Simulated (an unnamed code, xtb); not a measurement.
## Two isomers of C4H10S

We compare I, `CC(C)(C)S`, a singlet, with II, `CCCCS`, a singlet. Both are isolated molecules in the gas phase, relaxed with PBE0-D3(BJ)/def2-SVP; the shapes shown needn't be the lowest conformers.

I (Å):

```xyz
15

C    -1.5334   -1.9573    1.3025
C    -1.0050   -1.2084    0.0839
C    -0.3685    0.1157    0.4919
C    -2.1250   -0.9745   -0.9274
S     0.2341   -2.2525   -0.8057
H    -2.3068   -1.3581    1.8124
H    -0.7297   -2.1551    2.0285
H    -1.9748   -2.9216    1.0123
H     0.0309    0.6479   -0.3834
H    -1.1153    0.7623    0.9833
H     0.4582   -0.0412    1.2019
H    -2.5796   -1.9249   -1.2458
H    -1.7521   -0.4523   -1.8216
H    -2.9131   -0.3537   -0.4724
H     1.1130   -2.3470    0.2162
```

II (Å):

```csv
atom,x (Å),y (Å),z (Å)
C,-1.2990,-1.3147,1.4727
C,-1.3939,-0.3354,0.3147
C,-1.5954,-1.0163,-1.0310
C,-1.6606,-0.0663,-2.2172
S,-0.1491,0.9073,-2.5170
H,-0.4502,-2.0055,1.3425
H,-2.2105,-1.9283,1.5599
H,-1.1570,-0.7937,2.4315
H,-0.4822,0.2829,0.2640
H,-2.2266,0.3697,0.4878
H,-2.5331,-1.6015,-1.0131
H,-0.7871,-1.7513,-1.1992
H,-2.4416,0.6954,-2.0595
H,-1.9256,-0.6032,-3.1403
H,0.6497,-0.1410,-2.8154
```

Problem. Estimate E(II) − E(I) at the level CCSD(T)/def2-SVP + ΔMP2/def2-TZVPP.

Solution. Calculated at CCSD(T)/def2-SVP + ΔMP2/def2-TZVPP: E(II) − E(I) = +4.6 kcal/mol, so structure I lies lower.

The same difference at several levels:

| level | geometry | E(II) − E(I) (kcal/mol) | departure from the last row (kcal/mol) | job, with rough time for the two |
| --- | --- | --- | --- | --- |
| GFN2-xTB | GFN2-xTB | +3.6 | −1.0 | optimisation |
| HF/STO-3G | GFN2-xTB | −0.9 | −5.6 | single point, 0.38 s |
| r2SCAN-D4/def2-SVP | GFN2-xTB | +4.1 | −0.5 | single point, 5.2 s |
| PBE0-D3(BJ)/def2-SVP | PBE0-D3(BJ)/def2-SVP | +2.9 | −1.7 | optimisation, 31 s |
| HF/def2-SVP | PBE0-D3(BJ)/def2-SVP | +1.3 | −3.4 | part of the CCSD(T) run |
| MP2/def2-SVP | PBE0-D3(BJ)/def2-SVP | +5.5 | +0.9 | part of the CCSD(T) run |
| CCSD(T)/def2-SVP | PBE0-D3(BJ)/def2-SVP | +4.7 | 0.0 | single point |
| CCSD(T)/def2-SVP + ΔMP2/def2-TZVPP | PBE0-D3(BJ)/def2-SVP | +4.6 |  | single point, 61 s |

As drawn, both hold the same kinds of bond in the same numbers. Structure I has 3 methyl groups, II 1.

HF/STO-3G puts the two in the other order. The largest departure from CCSD(T)/def2-SVP + ΔMP2/def2-TZVPP is that of HF/STO-3G, 5.6 kcal/mol. The last row adds to CCSD(T) the change of the MP2 difference between the two basis sets, here 0.0 kcal/mol.

With thermal terms from frequencies at re-optimised GFN2-xTB minima (ideal gas, soft modes damped towards free rotors, one conformer each, 298.15 K, 1 atm): the zero-point term adds +0.8 kcal/mol; ΔH is +5.2 and ΔG +4.9 kcal/mol.

The correlated steps freeze 9 core orbitals. Codes used: unnamed code, xtb 6.7.1; the last row on 2 threads of Arm Neoverse V2 on a shared host.

Wall time of the runs with 15 atoms in the input: unnamed code (10 runs), 0.18 to 20 s each. They ran on 2 threads of Arm Neoverse V2. The times give a sense of scale. The machines were shared with other jobs. The unnamed code was a development build.
